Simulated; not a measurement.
We consider Sb₂Os (Pnnm, No. 58), described by PBEsol (PAW).

Numerical settings: plane-wave cutoff 520 eV, 6×6×10 k mesh (along the axes of the cell as run), Fermi–Dirac smearing 0.01 eV, no spin polarisation, scalar-relativistic PAW data made under PBE.

Cell (measured lattice):

OsSb2 has the orthorhombic space group Pnnm (No. 58), Pearson symbol oP6. Conventional cell: a = 5.9381 Å, b = 6.6961 Å, c = 3.2044 Å, α = β = γ = 90.00°. Os on 2a is surrounded by 6 Sb at 2.631–2.657 Å (octahedral). Sb on 4g is coordinated by 3 Os at 2.631–2.657 Å and 1 Sb at 2.857 Å and 2 Sb at 3.204 Å. (Neighbours: up to the widest gap in distance over summed covalent radii, below 1.35, at either atom; cation-cation and far metal-metal contacts left out.)

Q: What does this level give for the band gap, smallest direct gap on the k points sampled and Γ–Γ gap?

A: 
band gap: 0.33 eV
smallest direct gap on the k points sampled: 0.89 eV
Γ–Γ gap: 2.59 eV

Note: cell and atoms aren't relaxed at this level (largest force component 0.14 eV/Å).

Spin–orbit coupling is not included; with these elements it can move the gap by several tenths of an eV or more.
